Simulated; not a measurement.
# Elastic constant C33 of 2H MoSe2 at several levels of theory

No measured value is used here.

```json
[
 {"level (code)": "LDA", "value (GPa)": "52.7", "cell (Å³/atom)": "19.40"},
 {"level (code)": "PBE", "value (GPa)": "1.70", "cell (Å³/atom)": "24.09"},
 {"level (code)": "PBEsol", "value (GPa)": "27.9", "cell (Å³/atom)": "20.25"},
 {"level (code)": "PBE-D3(BJ)", "value (GPa)": "64.9", "cell (Å³/atom)": "19.73"},
 {"level (code)": "PBE-D4", "value (GPa)": "___", "cell (Å³/atom)": "19.89"}
]
```

What belongs in the gaps?


- PBE-D4, value (GPa): 59.4

The crystal itself was run without spin with LDA, PBE, PBEsol, PBE-D3(BJ), PBE-D4; a magnetic state was not tried in these runs. LDA: LDA has no dispersion term either, though it tends to give short spacings of layers, chains or molecules. PBE, PBEsol: the cell comes from a level without a dispersion term, which matters for the spacing of layers, chains or molecules. Each level is taken at its own relaxed cell. The program's density-functional and Hartree–Fock values are scalar-relativistic unless marked +SOC, with PAW data made under PBE.
